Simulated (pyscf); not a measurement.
Routes from H₂B–F + water (H₂O)

Candidate steps break at most two bonds and form at most two; row 3 goes beyond this, since its saddle was found in a search for H exchange between the two reactants and turned out to lead to other products. Each was searched with GFN2-xTB (tblite) first. Optimised with ωB97X-D3(BJ)/def2-SVP in PySCF. Energies: ωB97M-D3(BJ)/def2-TZVP, kcal/mol, from the separated reactants, singlet surface; ΔG‡ with ideal gas, 1 atm, RRHO with modes under 100 cm⁻¹ raised to 100, one conformer, R ln 2 for chiral ones without a mode under 150 cm⁻¹.

| products | type | ΔE‡ | ΔE | ΔG‡ 298 K | ΔG‡ 900 K | ν‡ (cm⁻¹) |
|---|---|---|---|---|---|---|
| H₂B–OH + HF | four-centre exchange | 10.7 | +0.2 | 20.8 | 42.2 | 914i |
| HO–BH–F + H₂ | four-centre exchange (B–H, H–O broken, B–O, H–H formed) | 13.9 | -33.5 | 23.5 | 44.7 | 1463i |
| HO–BH–F + H₂ | multi-bond step (B–H, H–O, H–O broken, B–O, H–H, H–O formed) | 87.0 | -33.5 | 91.9 | 111.7 | 1818i |

Row 1: On the reactant side the descent ends in an adduct with a B–O contact, 10.7 kcal/mol under the separated species and 21.9 kcal/mol under the saddle at ωB97X-D3(BJ)/def2-TZVP. On the product side the descent ends in a complex (not fully relaxed), 7.2 kcal/mol under the separated species and 18.0 kcal/mol under the saddle at ωB97X-D3(BJ)/def2-TZVP. Row 2: On the reactant side the descent ends in an adduct with a B–O contact, 10.7 kcal/mol under the separated species and 25.3 kcal/mol under the saddle at ωB97X-D3(BJ)/def2-TZVP. Row 3: On the reactant side the descent ends in an adduct with a B–O contact, 10.7 kcal/mol under the separated species and 100.4 kcal/mol under the saddle at ωB97X-D3(BJ)/def2-TZVP. 

Plain bond fissions and candidates not yet searched are not listed, and one of them may be faster. Each barrier is that of the saddle found; lower ones may exist.
